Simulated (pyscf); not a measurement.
Structures and frequencies: ωB97X-D3(BJ)/def2-SVP in PySCF.

Q: For the elementary gas-phase step `[O]=[Mo](=[O])([F])[F]` + `[H][H]` -> `[O]=[MoH]([OH])([F])[F]` (singlet surface; H–H broken, H–O, H–Mo formed), what barrier and reaction energy does ωB97M-D3(BJ)/def2-TZVP give, measured from the separated reactants?

A: ΔE‡ = 37.9 kcal/mol, ΔE = +7.6 kcal/mol. Zero-point energy shifts the barrier by +2.7 kcal/mol. It is an addition across a multiple bond or ene-type step, with an imaginary mode of 1700i cm⁻¹. At the saddle there is also a short H–Mo contact that neither side keeps. This is the saddle that the search found; another between the same sides may lie lower. Elements past Kr carry the def2 core potentials, without spin-orbit coupling.
